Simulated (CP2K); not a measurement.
# singlet SiH+: a chain of runs, part 2 of 2

CP2K 2026.2. The steps go on from the part before.

## (4) Doublet neutral SiH: energy and gradient at UHF/DZVP-MOLOPT-PBE-GTH (core potential, admm exchange PBEX, admm type ADMM2) (run 4)

File qs.inp:

```
&global
    project_name qs
    run_type ENERGY_FORCE
    print_level MEDIUM
&end

&force_eval
    method QUICKSTEP
    &dft
        basis_set_file_name BASIS_MOLOPT_UZH
        basis_set_file_name BASIS_ADMM_UZH
        potential_file_name POTENTIAL_UZH
        multiplicity 2
        unrestricted_kohn_sham T
        &qs
            method GPW
            eps_default 1.0E-10
        &end
        &mgrid
            cutoff 400
            rel_cutoff 50
            ngrids 4
        &end
        &poisson
            periodic NONE
            poisson_solver WAVELET
        &end
        &scf
            scf_guess ATOMIC
            eps_scf 1.0E-06
            max_scf 40
            &ot
                minimizer DIIS
                preconditioner FULL_ALL
            &end
            &outer_scf
                eps_scf 1.0E-06
                max_scf 5
            &end
        &end
        &xc
            &xc_functional NONE
            &end
            &hf
                fraction 1
                &screening
                    eps_schwarz 1.0E-09
                &end
                &memory
                    max_memory 1750
                &end
            &end
        &end
        &auxiliary_density_matrix_method
            admm_type ADMM2
            exch_correction_func PBEX
        &end
        &print
            &moments
                periodic F
                reference COM
                max_moment 1
            &end
            &mo_cubes
                nlumo 1
                nhomo -1
                write_cube F
            &end
            &hirshfeld OFF
            &end
        &end
    &end
    &subsys
        &cell
            abc 9.7 9.7 9.7
            periodic NONE
        &end
        &coord
            Si     0.000000     0.000000     0.000000
            H      0.000000     0.000000     1.516560
        &end
        &topology
            &center_coordinates
            &end
        &end
        &kind Si
            basis_set ORB DZVP-MOLOPT-PBE-GTH-q4
            basis_set AUX_FIT admm-tzp-q4
            potential GTH-PBE-q4
        &end
        &kind H
            basis_set ORB DZVP-MOLOPT-PBE-GTH-q1
            basis_set AUX_FIT admm-tzp-q1
            potential GTH-PBE-q1
        &end
    &end
    &print
        &forces ON
        &end
    &end
&end
```

On the command line:

```sh
$ OMP_NUM_THREADS=2 cp2k.psmp -i qs.inp -o qs.out
```

What it wrote (excerpt; [...] marks lines left out):

```text
[...]
 QS| Method:                                                                 GPW
[...]
 QS| Density cutoff [a.u.]:                                                200.0
[...]
 QS| Relative density cutoff [a.u.]:                                        25.0
[...]
                             - Atoms:                                          2
[...]
                             - Spherical basis functions:                     18
[...]
 Number of electrons:                                                          3
[...]
  *** SCF run converged in    13 steps ***
[...]
  Overlap energy of the core charge distribution:               0.00000000431306
  Self energy of the core charge distribution:                -11.66470061464812
  Core Hamiltonian energy:                                      2.57991900002751
  Hartree energy:                                               6.14409427692680
  Exchange-correlation energy:                                 -0.00142708060993
  Hartree-Fock Exchange energy:                                -1.31877753495496
  Total energy:                                                -4.26089194894564
[...]
 ENERGY| Total FORCE_EVAL ( QS ) energy [hartree]             -4.260891953614060
[...]
```

Wall time 12 min (2 threads of Intel Xeon Platinum 8488C (Sapphire Rapids), shared host); peak memory 1.3 GiB.

Runs 5 to 8 aren't shown in full; the table further down has their settings and results.

## (5) Energy and forces at HF/TZV2P-MOLOPT-PBE-GTH (core potential, admm exchange PBEX, admm type ADMM2) (run 9)

File mol.inp:

```
&global
  project mol
  run_type ENERGY_FORCE
  print_level MEDIUM
&end global

&force_eval
  method QS
  &dft
    basis_set_file_name BASIS_MOLOPT_UZH
    basis_set_file_name BASIS_ADMM_UZH
    potential_file_name POTENTIAL_UZH
    charge 1
    &qs
      method GPW
      eps_default 1.0E-10
    &end qs
    &mgrid
      cutoff 400
      rel_cutoff 50
      ngrids 4
    &end mgrid
    &poisson
      periodic NONE
      poisson_solver WAVELET
    &end poisson
    &scf
      scf_guess ATOMIC
      eps_scf 1.0E-06
      max_scf 30
      &ot
        minimizer DIIS
        preconditioner FULL_ALL
      &end ot
      &outer_scf
        eps_scf 1.0E-06
        max_scf 5
      &end outer_scf
    &end scf
    &xc
      &xc_functional NONE
      &end xc_functional
      &hf
        fraction 1
        &screening
          eps_schwarz 1.0E-09
        &end screening
        &memory
          max_memory 1750
        &end memory
      &end hf
    &end xc
    &auxiliary_density_matrix_method
      admm_type ADMM2
      exch_correction_func PBEX
    &end auxiliary_density_matrix_method
    &print
      &moments
        periodic F
        reference COM
        max_moment 1
      &end moments
      &mo_cubes
        nlumo 1
        nhomo -1
        write_cube F
      &end mo_cubes
      &hirshfeld OFF
      &end hirshfeld
    &end print
  &end dft
  &subsys
    &cell
      abc 9.7 9.7 9.7
      periodic NONE
    &end cell
    &coord
      Si     0.000000     0.000000     0.000000
      H      0.000000     0.000000     1.516560
    &end coord
    &topology
      &center_coordinates
      &end center_coordinates
    &end topology
    &kind Si
      basis_set ORB TZV2P-MOLOPT-PBE-GTH-q4
      basis_set AUX_FIT admm-tzp-q4
      potential GTH-PBE-q4
    &end kind
    &kind H
      basis_set ORB TZV2P-MOLOPT-PBE-GTH-q1
      basis_set AUX_FIT admm-tzp-q1
      potential GTH-PBE-q1
    &end kind
  &end subsys
  &print
    &forces ON
    &end forces
  &end print
&end force_eval
```

On the command line:

```sh
$ OMP_NUM_THREADS=2 cp2k.psmp -i mol.inp -o mol.out
```

What it wrote (excerpt; [...] marks lines left out):

```text
[...]
 QS| Method:                                                                 GPW
[...]
 QS| Density cutoff [a.u.]:                                                200.0
[...]
 QS| Relative density cutoff [a.u.]:                                        25.0
[...]
                             - Atoms:                                          2
[...]
                             - Spherical basis functions:                     43
[...]
 Number of electrons:                                                          4
[...]
  *** SCF run converged in    13 steps ***
[...]
  Overlap energy of the core charge distribution:               0.00000000431306
  Self energy of the core charge distribution:                -11.66470061464812
  Core Hamiltonian energy:                                      2.24647822457669
  Hartree energy:                                               6.50270276907922
  Exchange-correlation energy:                                 -0.00148074635009
  Hartree-Fock Exchange energy:                                -1.07403458571122
  Total energy:                                                -3.99103494874045
[...]
 ENERGY| Total FORCE_EVAL ( QS ) energy [hartree]             -3.991034948744248
[...]
```

Wall time 33 s (2 threads of Intel Xeon Platinum 8488C (Sapphire Rapids), shared host); peak memory 1.1 GiB.

## (6) All runs side by side

| run | level | iteration cap | partner | energy (Eh) | HOMO energy (eV) | LUMO energy (eV) | HOMO–LUMO gap (eV) | wall time |
| --- | --- | --- | --- | --- | --- | --- | --- | --- |
| 1 | HF/SZV-MOLOPT-SR-GTH (core potential, admm exchange PBEX, admm type ADMM2) | 30 | cation | -3.943284 | -17.62 | -6.93 | 10.69 | 33 s |
| 2 | UHF/DZVP-MOLOPT-SR-GTH (core potential, admm exchange PBEX, admm type ADMM2) | 40 | base | not converged | – | – | – | 14 min |
| 3 | HF/DZVP-MOLOPT-SR-GTH (core potential, admm exchange PBEX, admm type ADMM2) | 30 | cation | -3.988151 | -18.05 | -7.01 | 11.04 | 31 s |
| 4 | UHF/DZVP-MOLOPT-PBE-GTH (core potential, admm exchange PBEX, admm type ADMM2) | 40 | base | -4.260892 | -7.84 | 0.34 | – | 12 min |
| 5 | HF/DZVP-MOLOPT-PBE-GTH (core potential, admm exchange PBEX, admm type ADMM2) | 30 | cation | -3.988512 | -18.05 | -6.98 | 11.07 | 33 s |
| 6 | UHF/TZVP-MOLOPT-PBE-GTH (core potential, admm exchange PBEX, admm type ADMM2) | 40 | base | not converged | – | – | – | 14 min |
| 7 | HF/TZVP-MOLOPT-PBE-GTH (core potential, admm exchange PBEX, admm type ADMM2) | 30 | cation | -3.989427 | -18.02 | -6.95 | 11.07 | 37 s |
| 8 | UHF/TZV2P-MOLOPT-PBE-GTH (core potential, admm exchange PBEX, admm type ADMM2) | 40 | base | -4.266982 | -8.09 | 0.14 | – | 7.4 min |
| 9 | HF/TZV2P-MOLOPT-PBE-GTH (core potential, admm exchange PBEX, admm type ADMM2) | 30 | cation | -3.991035 | -18.02 | -6.95 | 11.07 | 33 s |

## (7) Summary of results

What follows sums up all 2 parts.

| quantity | value |
| --- | --- |
| run 9, HF/TZV2P-MOLOPT-PBE-GTH: total energy | -3.99103 Eh |
| run 9, HF/TZV2P-MOLOPT-PBE-GTH: HOMO energy | -18.02 eV |
| run 9, HF/TZV2P-MOLOPT-PBE-GTH: LUMO energy | -6.95 eV |
| run 9, HF/TZV2P-MOLOPT-PBE-GTH: HOMO–LUMO gap | 11.07 eV |
| run 9, HF/TZV2P-MOLOPT-PBE-GTH: largest force on an atom | 0.570 eV/Å |
| vertical ionisation energy (to the singlet cation), UHF/DZVP-MOLOPT-PBE-GTH | 7.412 eV |
| vertical ionisation energy (to the singlet cation), UHF/TZV2P-MOLOPT-PBE-GTH | 7.509 eV |

In words: At UHF/DZVP-MOLOPT-PBE-GTH: the vertical ionisation energy comes to 7.41 eV (171 kcal/mol). Only the singlet of the ionised species was computed; a triplet could lie lower. At UHF/TZV2P-MOLOPT-PBE-GTH: removing an electron at fixed nuclei costs 7.51 eV (173 kcal/mol). Over runs 1, 3, 5, 7, 9 the HOMO–LUMO gap runs from 10.69 eV (HF/SZV-MOLOPT-SR-GTH) to 11.07 eV (HF/TZV2P-MOLOPT-PBE-GTH). In run 1 the basis is minimal, so the values are rough. All runs together took 51 min, the longest 14 min. 2 of the 9 runs did not end normally.
